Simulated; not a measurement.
## Chalcopyrite ZnSnP2

These are PBEsol (plane waves, PAW) values and carry that method's errors.

Settings: plane-wave cutoff 520 eV, 8×8×8 k mesh, scalar-relativistic PAW data made under PBE.

Cell: relaxed at this level.

| Item | Value |
|---|---|
| Voigt–Reuss–Hill bulk modulus | 73.1 GPa |
| Voigt–Reuss–Hill shear modulus (Hill average) | 40.7 GPa |
| Young modulus | 103 GPa |
| Poisson ratio | 0.265 |

Note: the relaxation could not lower the start's symmetry, so the cell can be a saddle point above a distorted one.

Elastic constants are with the ions relaxed.

Spin–orbit coupling is not included.

The computed numbers hold no vibrational or temperature effects.
